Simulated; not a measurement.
A made-up structure of C2H4OS, singlet:

```
atom    x (Å)    y (Å)    z (Å)
  C1   0.1300   0.7344  -0.4516
  C2  -0.3368  -0.4400   0.3396
  O3   0.4961  -0.8864   1.3623
  S4   0.3797  -2.0413   0.0926
  H5  -0.9340   0.4154   0.5277
  H6  -0.4217   0.8063  -1.3910
  H7   1.1949   0.6446  -0.6657
  H8  -1.3960  -0.4697   0.5961
```

It is relaxed with PBE-D4/def2-SVP and then PBE0-D4/def2-TZVP. Atoms count as bonded within 1.22 times the sum of their covalent radii (H–H: 0.88 Å). The end point is not checked to be a true minimum.

(1) Does its bonding change? (Judge from chemistry; the calculation decides.)

## Answers

(1) The calculation gives: Yes. Formed: C1–H5; broken: C2–H5.

Where it ends: The first stage lowers the energy by 5.59 eV in 12 steps. It ends as C₂H₄OS (CC1OS1):
```csv
atom,x (Å),y (Å),z (Å)
C1,-0.0574,0.6189,-0.3477
C2,-0.4030,-0.6575,0.3412
O3,0.4204,-1.0538,1.3918
S4,0.5430,-2.1274,0.0531
H5,-0.3940,1.4647,0.2595
H6,-0.5560,0.6770,-1.3173
H7,1.0206,0.6884,-0.4927
H8,-1.4613,-0.8469,0.5221
```

For scale, one of the runs: PBE0-D4/def2-TZVP relaxation, 154 basis functions, launched by `dft run in.yaml --threads 2 --pin off --events-out ev --progress --plain --max-ram 4352MiB`. Hardware: 2 CPU threads of an Arm Neoverse V2, shared host. Wall time about 19 s.
